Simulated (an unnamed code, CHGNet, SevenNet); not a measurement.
# How the equilibrium lattice constant a of chalcopyrite AgGaS2 moves with the method

No measured value is used here.

| level (code) | value (Å) |
|---|---|
| CHGNet 0.3.0 | 5.784 |
| SevenNet-0 | 5.774 |
| SevenNet-l3i5 | 5.788 |
| LDA (unnamed code) | 5.576 |
| PBE (unnamed code) | 5.774 |
| PBEsol (unnamed code) | 5.652 |
| r²SCAN (unnamed code) | 5.757 |
| HSE06 (unnamed code) | 5.771 |

Cutoffs and k meshes differ between the levels. The unnamed code's density-functional and Hartree–Fock values are scalar-relativistic unless marked +SOC, with PAW data made under PBE.

Machine-learned potentials (CHGNet 0.3.0, SevenNet-0, SevenNet-l3i5) are trained on DFT data: a solid inside that data is no test of them.

The unnamed code is a quantum-chemistry and plane-wave program.
